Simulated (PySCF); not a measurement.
1-chloro-2-methylpropene, C4H7Cl.
Atom-mapped SMILES: `[CH3:1][C:2]([CH3:3])=[CH:4][Cl:5]` (hydrogens: H6, H7, H8 on C1; H9, H10, H11 on C3; H12 on C4)

All values: wB97X-D/pcSseg-2 (PySCF, non-relativistic), on one gas-phase PBE0-D3(BJ)/def2-TZVP geometry that isn't relaxed in the solvent. The solvent is an IEF-PCM continuum (van der Waals radii × 1.2). The model holds no explicit solvent molecules, cavitation or dispersion.

Gas phase at wB97X-D/pcSseg-2: HOMO -8.69 eV, LUMO 1.95 eV, dipole 2.07 D.

Problem. What does the continuum do to the energy, the frontier levels and the dipole at wB97X-D/pcSseg-2 in chloroform?

Solution. 
| solvent | ε | E(solvent) − E(gas) (kcal/mol) | polarisation term (kcal/mol) | distortion of the solute (kcal/mol) | HOMO (eV) | LUMO (eV) | dipole (D) |
| --- | --- | --- | --- | --- | --- | --- | --- |
| chloroform | 4.711 | -1.78 | -2.00 | 0.22 | -8.67 | 2.04 | 2.60 |

The polarisation term is half the interaction of the solute with the surface charges that it induces; the rest is the cost of distorting the solute's density. The sum is the electrostatic part of solvation alone.

Problem. Which radius a makes the point-dipole formula ΔE = −[(ε − 1)/(2ε + 1)]·μ²/a³ give the value in chloroform, with the gas-phase dipole?

Solution. μ = 0.816 au and |ΔE| = 0.00284 Eh give a = 2.31 Å; the farthest nucleus lies 2.86 Å from the centroid of the nuclei, so such a sphere wouldn't even hold the nuclei. The formula assumes a rigid point dipole at the centre of a sphere.

The pairwise dispersion term of wB97X-D wasn't added to the energies; at a given geometry it leaves orbitals and properties as they are.

Timing: of two timed runs behind this (wB97X-D/pcSseg-2 NMR shielding; inputs of 12 atoms), the shorter took 71 s of wall time and the longer 72 s, on one thread of Arm Neoverse N1. The hosts were shared with other jobs, which can slow a run.
